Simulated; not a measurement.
Highest harmonic wavenumber: MP2/6-31G* against CCSD(T) for 7 species with C–H bonds (cm⁻¹; each level at its own relaxed geometries; where no basis is named, def2-TZVP; correlated levels with the program's default frozen cores; DFT functionals carry a dispersion term only where D3 is named; B3LYP without a tag has the VWN-RPA local term).

```
species                        quantity  MP2/6-31G*
-------------------------  ------------  ----------
hydrogen cyanide, singlet  highest mode        3511
[C(O)H]+, singlet          highest mode        3301
[Be(Me)]+, singlet         highest mode        3206
CH3 (charge +1), singlet   highest mode        3357
CH3F, singlet              highest mode        3214
acetylene, singlet         highest mode        3568
[CH2F]+, singlet           highest mode        3354
```

Predict the sign and size of the difference between MP2/6-31G* and CCSD(T) for these rows.

Over these rows MP2/6-31G* lies above CCSD(T) in 7 and below it in 0. Mean signed difference +94.8 cm⁻¹ (median +85.0), mean absolute 94.8 cm⁻¹. Range: +73 (acetylene, singlet) to +130 ([CH2F]+, singlet); nearest: acetylene, singlet.

```
species                        quantity  MP2/6-31G*  B3LYP/6-31G*   MP2  CCSD(T)  MP2/6-31G* − CCSD(T)
-------------------------  ------------  ----------  ------------  ----  -------  --------------------
acetylene, singlet         highest mode        3568          3541  3526     3495                   +73
hydrogen cyanide, singlet  highest mode        3511          3481  3462     3430                   +81
CH3F, singlet              highest mode        3214          3112  3187     3131                   +84
[Be(Me)]+, singlet         highest mode        3206          3127  3166     3122                   +85
[C(O)H]+, singlet          highest mode        3301          3259  3236     3212                   +88
CH3 (charge +1), singlet   highest mode        3357          3265  3289     3236                  +122
[CH2F]+, singlet           highest mode        3354          3258  3273     3224                  +130
```

Modes are matched by rank, not by symmetry. CCSD(T) is a level with limits of its own, so these are differences from it and not errors. How the rows were picked: each rests on the lowest structure that CCSD(T) found for a species, here main-group singlets alone with hydrogen on one element at most, and only if it has the bonds drawn (isomer and cluster sets apart). 9 such values of this class stand on points that pass the checks (modes over 15 cm⁻¹, clear bonding, no singlet with degenerate open orbitals and, where defined, T1 under 0.022 for singlets or 0.03 for open shells and <S²> within 0.1 of the pure value); d metals and atoms beyond krypton are not taken. For 7 of them MP2/6-31G* reaches like points (same bonds, angles within 12°, torsions within 30°, angle sums at three-coordinate atoms within 8°) that pass too; the other 2 are left out, so the spread may be understated. All of them are shown. Differences are taken before rounding.
